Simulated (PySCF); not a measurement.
# 1,3-dioxolane (C3H6O2): NMR shifts, electronic excitations and K edges in gas and solvents

Aim: compute the NMR shifts, electronic excitations and K edges of 1,3-dioxolane (C3H6O2) (`C1COCO1`), and see what a dielectric continuum does where one was used.

The runs use PySCF 2.14.0, with density-fitted response routines of our own; the level of theory stands in each step. All values are computed, except where a source is named. Atoms count from 0, in the outputs and in this text.

## (1) The molecule as given

11 atoms, charge 0, multiplicity 1; geometry from: GFN2-xTB.

Bonds of the start (Å): C0–C1 1.55, C1–O2 1.41, O2–C3 1.40, C3–O4 1.40, O4–C0 1.41, C0–H5 1.09, C0–H6 1.10, C1–H7 1.09, C1–H8 1.10, C3–H9 1.09, C3–H10 1.11.

## (2) Relaxing the molecule at PBE0-D3(BJ)/def2-SVP

What the job is given:

```
{"job": {"xc": "PBE0", "basis": "def2-SVP", "d3": "d3bj", "grid": 1, "kind": "geom"}, "charge": 0, "multiplicity": 1}
C     -0.630444     0.825383    -0.296613
C     -0.855328    -0.647408     0.120709
O      0.424921    -1.237712     0.013018
C      1.334913    -0.179623     0.079247
O      0.749632     0.894077    -0.596249
H     -1.184077     1.109597    -1.192170
H     -0.880317     1.510899     0.522835
H     -1.531518    -1.185321    -0.544806
H     -1.223887    -0.714125     1.151982
H      2.263033    -0.464147    -0.419958
H      1.538495     0.091050     1.136043
```

On the command line:

```
$ OMP_NUM_THREADS=1 python probes_run.py task.json out
```

The driver reads the jobs from task.json and runs them one after another.

The log of the run:

```text
step   0  E = -267.85266396  max force = 0.010891
step   1  E = -267.85268635  max force = 0.006546
step   2  E = -267.85311454  max force = 0.002929
step   3  E = -267.85314873  max force = 0.001224
step   4  E = -267.85315847  max force = 0.000213
optimisation converged
```

It took 38 s on 1 thread, shared host.

The steps of the relaxation:

```csv
step,energy from step 0 (eV),largest force component (eV/Å)
0,0.0000,0.5600
1,-0.0006,0.3366
2,-0.0123,0.1506
3,-0.0132,0.0629
4,-0.0135,0.0110
```

Distances of close pairs at the start and the end, largest changes first:

```csv
bond,before (Å),after (Å),change (Å)
C0–H5,1.091,1.102,+0.011
C1–H8,1.097,1.107,+0.010
C1–O2,1.414,1.405,-0.009
C3–H9,1.092,1.100,+0.009
C1–H7,1.091,1.099,+0.008
C0–H6,1.097,1.105,+0.008
O2–C3,1.397,1.390,-0.007
C3–H10,1.110,1.115,+0.006
```

The final coordinates are the input of the step that follows.

```csv
at the end point,value
point group (found at 0.08 Å tolerance),C1
"rotational constants (GHz, main isotopes)","7.979, 7.613, 4.346"
dipole moment (D),1.48
```

## (3) NMR shieldings: PBE0/pcSseg-1 in dimethylsulfoxide

What the job is given:

```
{"job": {"kind": "nmr", "xc": "PBE0", "basis": "pcSseg-1", "solvent": "dimethylsulfoxide", "pop": true}, "charge": 0, "multiplicity": 1}
C     -0.066001     1.058333    -0.271467
C     -1.027923    -0.134079    -0.085848
O     -0.195529    -1.256709    -0.231552
C      1.044847    -0.832955     0.232525
O      1.215785     0.472446    -0.231590
H     -0.193173     1.565945    -1.240772
H     -0.190638     1.808378     0.530487
H     -1.824579    -0.181432    -0.841352
H     -1.495308    -0.115235     0.917629
H      1.833250    -1.480156    -0.179611
H      1.078998    -0.860698     1.346988
```

Method: GIAO PBE0/pcSseg-1 NMR shielding, non-relativistic, IEF-PCM dimethylsulfoxide.

The log of the run:

```text
coarse grid: 9152 points
cycle   1  E = -267.8955999960  dE =  7.738e-01  |g| = 6.795e-01  |ddm| = 2.797e+00
cycle   2  E = -267.8295650760  dE =  6.603e-02  |g| = 9.242e-01  |ddm| = 9.267e-01
cycle   3  E = -267.9734491630  dE = -1.439e-01  |g| = 5.104e-02  |ddm| = 5.743e-01
cycle   4  E = -267.9739028931  dE = -4.537e-04  |g| = 1.239e-02  |ddm| = 3.329e-02
cycle   5  E = -267.9739317283  dE = -2.884e-05  |g| = 6.085e-03  |ddm| = 1.266e-02
cycle   6  E = -267.9739400081  dE = -8.280e-06  |g| = 4.086e-04  |ddm| = 4.094e-03
final grid: 88272 points
cycle   7  E = -268.0253875843  dE = -1.543e-05  |g| = 1.266e-02  |ddm| = 1.781e-02
cycle   8  E = -268.0253613595  dE =  2.622e-05  |g| = 1.774e-02  |ddm| = 1.514e-02
cycle   9  E = -268.0254155645  dE = -5.420e-05  |g| = 7.196e-04  |ddm| = 9.044e-03
cycle  10  E = -268.0254156763  dE = -1.119e-07  |g| = 1.096e-04  |ddm| = 6.427e-04
cycle  11  E = -268.0254156788  dE = -2.492e-09  |g| = 1.915e-05  |ddm| = 8.659e-05
cycle  12  E = -268.0254156789  dE = -5.025e-11  |g| = 1.156e-05  |ddm| = 1.914e-05
converged SCF energy = -268.0254156789

GIAO shielding tensors (ppm)
atom      isotropic    diamagn.    paramagn.     s11        s22        s33       span
  0 C      119.810     246.277    -126.467     87.132    104.725    167.572     80.440
  1 C      118.875     247.084    -128.209     83.484    104.477    168.663     85.180
  2 O      262.387     397.542    -135.154    173.740    274.108    339.314    165.574
  3 C       87.207     243.217    -156.011     50.384     93.909    117.327     66.942
  4 O      275.227     397.683    -122.456    172.783    288.472    364.426    191.644
  5 H       27.379      28.862      -1.482     23.107     25.381     33.650     10.542
  6 H       27.459      28.995      -1.536     23.618     25.513     33.246      9.628
  7 H       27.140      28.695      -1.555     23.625     25.040     32.755      9.130
  8 H       27.554      29.387      -1.833     22.892     26.003     33.767     10.875
  9 H       25.972      27.747      -1.775     21.822     24.685     31.408      9.586
 10 H       26.711      28.796      -2.085     21.534     25.623     32.976     11.442
```

It took 21 s on 1 thread, shared host.

The references, computed at this level on geometries of the same kind, shield at (ppm): ¹H TMS 31.24, ¹³C TMS 185.5, ¹⁷O H2O 343.1. Their shielding less the atom's gives the shift. The references are single molecules in the same continuum, so shifts against H2O, NH3, PH3, H3PO4 or CFCl3 are not on the usual liquid scales and can be off by tens of ppm. Atoms listed in one row are averaged.

```csv
atoms,environment,σ (ppm),δ (ppm)
C3,sp3 carbon bearing two oxygens,87.2,98.3
"C0, C1",sp3 CH2 bonded to O,119.3,66.1
"H9, H10",hydrogen on an sp3 carbon bearing two oxygens,26.34,4.90
"H5, H6, H7, H8",hydrogen on an sp3 CH2 bonded to O,27.38,3.86
"O2, O4",ether oxygen,268.8,74.3
```

The run also stored atomic charges by several schemes (e):

```csv
atoms,Mulliken,IAO,Hirshfeld,ESP fit
"C0, C1",0.01,-0.08,0.00,0.19
"O2, O4",-0.53,-0.42,-0.18,-0.49
C3,0.29,0.13,0.06,0.35
```

Mayer bond orders: C0–C1 1.03, C1–O2 0.92, O2–C3 0.97, C3–O4 0.95, O4–C0 0.91.

Ring of atoms C0, C1, O2, C3, O4: NICS(0) -10.6, NICS(1) -3.7, NICS(1)zz -9.3 ppm (means of both faces).

## (4) NMR shieldings: PBE0/pcSseg-1 in water

Same as in step 3 but for these lines:

```diff
@@ -1,2 +1,2 @@
-{"job": {"kind": "nmr", "xc": "PBE0", "basis": "pcSseg-1", "solvent": "dimethylsulfoxide", "pop": true}, "charge": 0, "multiplicity": 1}
+{"job": {"kind": "nmr", "xc": "PBE0", "basis": "pcSseg-1", "solvent": "water", "pop": false}, "charge": 0, "multiplicity": 1}
 C     -0.066001     1.058333    -0.271467
```

With the program's defaults for keys left out, this is: GIAO PBE0/pcSseg-1 NMR shielding, non-relativistic, IEF-PCM water.

The log of the run:

```text
coarse grid: 9152 points
cycle   1  E = -267.8957823432  dE =  7.736e-01  |g| = 6.792e-01  |ddm| = 2.797e+00
cycle   2  E = -267.8299077057  dE =  6.587e-02  |g| = 9.236e-01  |ddm| = 9.248e-01
cycle   3  E = -267.9735603296  dE = -1.437e-01  |g| = 5.100e-02  |ddm| = 5.732e-01
cycle   4  E = -267.9740134820  dE = -4.532e-04  |g| = 1.235e-02  |ddm| = 3.324e-02
cycle   5  E = -267.9740421231  dE = -2.864e-05  |g| = 6.073e-03  |ddm| = 1.262e-02
cycle   6  E = -267.9740503720  dE = -8.249e-06  |g| = 4.067e-04  |ddm| = 4.085e-03
final grid: 88272 points
cycle   7  E = -268.0254974596  dE = -1.544e-05  |g| = 1.266e-02  |ddm| = 1.781e-02
cycle   8  E = -268.0254712616  dE =  2.620e-05  |g| = 1.774e-02  |ddm| = 1.514e-02
cycle   9  E = -268.0255254409  dE = -5.418e-05  |g| = 7.190e-04  |ddm| = 9.038e-03
cycle  10  E = -268.0255255525  dE = -1.117e-07  |g| = 1.092e-04  |ddm| = 6.415e-04
cycle  11  E = -268.0255255550  dE = -2.481e-09  |g| = 1.907e-05  |ddm| = 8.637e-05
cycle  12  E = -268.0255255551  dE = -4.843e-11  |g| = 1.148e-05  |ddm| = 1.907e-05
converged SCF energy = -268.0255255551

GIAO shielding tensors (ppm)
atom      isotropic    diamagn.    paramagn.     s11        s22        s33       span
  0 C      119.809     246.280    -126.471     87.124    104.714    167.588     80.464
  1 C      118.874     247.085    -128.211     83.477    104.469    168.677     85.200
  2 O      262.503     397.562    -135.059    173.873    274.235    339.401    165.529
  3 C       87.209     243.215    -156.006     50.387     93.916    117.323     66.935
  4 O      275.344     397.705    -122.361    172.922    288.593    364.516    191.594
  5 H       27.378      28.860      -1.483     23.105     25.379     33.649     10.544
  6 H       27.455      28.992      -1.536     23.613     25.509     33.244      9.631
  7 H       27.137      28.692      -1.555     23.621     25.036     32.754      9.132
  8 H       27.550      29.383      -1.833     22.888     25.997     33.764     10.876
  9 H       25.971      27.746      -1.775     21.819     24.685     31.408      9.589
 10 H       26.708      28.792      -2.084     21.530     25.620     32.974     11.443
```

It took 17 s on 1 thread, shared host.

In short: δ C3 98.3, C0 66.2, O2 74.3, H9 4.90, H5 3.86 ppm (means over like atoms).

## (5) Excited states and response: PBE0/def2-SVPD

Same as in step 4 but for these lines:

```diff
@@ -1,2 +1,2 @@
-{"job": {"kind": "nmr", "xc": "PBE0", "basis": "pcSseg-1", "solvent": "water", "pop": false}, "charge": 0, "multiplicity": 1}
+{"job": {"kind": "uv", "xc": "PBE0", "basis": "def2-SVPD", "dynamic": true, "nstates": 6, "ntriplets": 0}, "charge": 0, "multiplicity": 1}
 C     -0.066001     1.058333    -0.271467
```

Level: TDDFT PBE0/def2-SVPD, vertical, gas phase, core orbitals frozen in the response.

The log of the run:

```text
coarse grid: 9152 points
cycle   1  E = -267.7397916312  dE =  7.389e-01  |g| = 6.531e-01  |ddm| = 4.267e+00
cycle   2  E = -267.6494264988  dE =  9.037e-02  |g| = 9.606e-01  |ddm| = 1.645e+00
cycle   3  E = -267.8189314799  dE = -1.695e-01  |g| = 5.420e-02  |ddm| = 1.017e+00
cycle   4  E = -267.8194357663  dE = -5.043e-04  |g| = 1.662e-02  |ddm| = 8.452e-02
cycle   5  E = -267.8194898905  dE = -5.412e-05  |g| = 6.638e-03  |ddm| = 2.748e-02
cycle   6  E = -267.8195000246  dE = -1.013e-05  |g| = 4.031e-04  |ddm| = 8.209e-03
cycle   7  E = -267.8195000576  dE = -3.299e-08  |g| = 1.870e-04  |ddm| = 9.383e-04
final grid: 88272 points
cycle   8  E = -267.8695812461  dE = -1.610e-05  |g| = 1.162e-02  |ddm| = 7.709e-02
cycle   9  E = -267.8695546812  dE =  2.656e-05  |g| = 1.681e-02  |ddm| = 2.661e-02
cycle  10  E = -267.8696065770  dE = -5.190e-05  |g| = 8.690e-04  |ddm| = 1.584e-02
cycle  11  E = -267.8696067606  dE = -1.836e-07  |g| = 1.351e-04  |ddm| = 1.203e-03
cycle  12  E = -267.8696067643  dE = -3.721e-09  |g| = 2.518e-05  |ddm| = 2.433e-04
cycle  13  E = -267.8696067644  dE = -1.024e-10  |g| = 1.419e-05  |ddm| = 5.321e-05
converged SCF energy = -267.8696067644

Static polarisability (au): isotropic 43.420, principal 39.516 42.042 48.703

Singlet excitations
state   eV       nm        f      main configurations
  1   7.1361    173.7   0.02579   H->L 0.94
  2   7.4309    166.8   0.00861   H-1->L 0.94
  3   7.9141    156.7   0.01098   H->L+1 0.85
  4   8.0665    153.7   0.01445   H->L+2 0.76, H->L+3 0.10
  5   8.1837    151.5   0.01857   H-1->L+1 0.66, H->L+3 0.17
  6   8.1995    151.2   0.01930   H->L+3 0.64, H-1->L+1 0.14, H->L+2 0.13
```

It took 39 s on 1 thread, shared host.

Frontier orbitals and where they lie:

```csv
orbital,eV,atoms
HOMO−3,-9.99,"O2 41 %, O4 32 %, C1 7 %"
HOMO−2,-9.84,"O4 24 %, C1 23 %, C0 23 %"
HOMO−1,-8.01,"O2 50 %, O4 13 %, C1 11 %"
HOMO,-7.68,"O4 47 %, C3 12 %, O2 10 %"
LUMO,0.69,"C1 18 %, C0 17 %, C3 13 %"
LUMO+1,1.46,"C3 15 %, O2 11 %, O4 11 %"
LUMO+2,1.57,"O4 20 %, O2 16 %, H8 14 %"
```

With each of the 6 states as a Gaussian band of 0.4 eV half-width at 1/e, the curve within the window shown has maxima at 172 nm (ε 1,300), 153 nm (ε 2,400) L/(mol cm). Beyond the last state computed it falls off for lack of states. The curve at chosen wavelengths:

(nm, ε (L/mol/cm)): (146, 1082), (148, 1639), (149, 1900), (151, 2291), (153, 2420), (155, 2282), (156, 2137), (158, 1781), (160, 1441), (161, 1307), (163, 1138), (165, 1098), (167, 1147), (168, 1188), (170, 1265), (172, 1296), (174, 1256), (175, 1208), (177, 1064), (179, 878), (180, 779), (182, 586), (184, 416), (186, 279), (187, 224), (189, 139)

Leading natural transition orbitals of singlet state 1: the hole lies on O4 52 %; H10 13 %; O2 8 %; the particle on 4 H atoms about 14 % each; H7, H8 about 11 % each; O4 8 %.

Ground-state properties from the same run:

```csv
property,computed
dipole moment (D),1.50
polarisability (Å³),6.43
HOMO–LUMO gap (eV),8.37
−ε(HOMO) (eV),7.68
C6 with itself (au),908
```

The fields below are evaluated on a grid from the run's orbitals.

Frontier orbitals at PBE0/def2-SVPD, with the share of their density that lies nearest to each atom:

```csv
orbital,energy (eV),lies on
HOMO,-7.68,O4 49 %; H10 14 %; O2 10 %
LUMO,0.69,"4 H atoms about 15 % each; H9, H10 about 11 % each"
```

ELF in a plane through or near 4 of the atoms.

Ten even steps from ' ' (0.00) to '@' (0.91):
```
                                                        
                                                        
                                                        
                    ::==--::                            
                  ::**####++..    ..                    
                  --%%@@@@%%--::--==--..                
                  ::%%@@##%%++==**##++--                
          ..::::....####::##%%::::****--                
        ..++##%%**==**@@##****::==--==::                
        ::**@@@@%%::**::--..++@@@@%%--..                
        ..++%%%%%%::------..**@@@@%%--                  
          ..--======**%%****==--..====::                
                  ..**%%%%%%++::--####++::              
                  ::%%@@@@##====######**::              
                  --%%@@%%++::::++++++==..              
                  ::++**++::    ........                
                    ..::..                              
                                                        
                                                        
                                                        
```
The map spans 9.7 Å across and 7.7 Å up, centred on the molecule. Atoms in the plane (x, y in Å): C0 (0.8, 0.8), C1 (0.7, -0.8), C3 (-1.3, 0.0), O4 (-0.6, 1.2).

On the surface of density 0.002 e/bohr³ the electrostatic potential runs from -1.33 V near O4 to 0.94 V near H7.

(Part 1 of 2 ends here.)
